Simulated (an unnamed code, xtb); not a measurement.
**C2F3O+: where a starting geometry ends**

The starting geometry of this gas-phase singlet has its atoms placed at random.

```csv
atom,x (Å),y (Å),z (Å)
C,-0.5941,0.7998,0.3412
C,-1.1424,0.1231,-1.2971
F,-1.9029,0.0015,-0.4605
F,0.1713,-1.0561,-0.8296
F,-0.1979,1.1154,-1.6911
O,-0.4000,-0.0315,1.3682
```

Task: Guess where an optimisation with r2SCAN-D4/def2-SVP ends from this start.

Result: It ends as a structure given below by its coordinates. Distances that change by over a tenth: C1–O6 (1.34 → 1.12 Å), C2–F3 (1.14 → 1.29 Å). Contacts that close: C1–C2 (1.86 → 1.66 Å), C2–F4 (1.83 → 1.29 Å).

The energy falls by 12.53 eV over 11 steps:

| step | E − E(last) (eV) |
| --- | --- |
| 1 | 12.526 |
| 2 | 6.404 |
| 3 | 2.482 |
| 4 | 1.098 |
| 5 | 0.561 |
| 7 | 0.180 |
| 8 | 0.172 |
| 9 | 0.038 |
| 10 | 0.003 |
| 11 | 0.000 |

Final geometry (Å):

```xyz
6

C    -0.4675    0.3843    0.6095
C    -0.7885    0.0400   -0.9794
F    -2.0653   -0.1526   -1.0196
F    -0.0930   -1.0192   -1.2308
F    -0.3981    1.0864   -1.6281
O    -0.2536    0.6132    1.6796
```

From the same start GFN2-xTB reaches the same bonding as this run.

From so rough a start the end depends on the optimiser's path, so another program may land elsewhere. The end wasn't checked by frequencies. Run with the unnamed code, 65 s on 1 thread of Intel(R) Xeon(R) Processor @ 2.50GHz (Skylake/Cascade Lake), on a shared host.
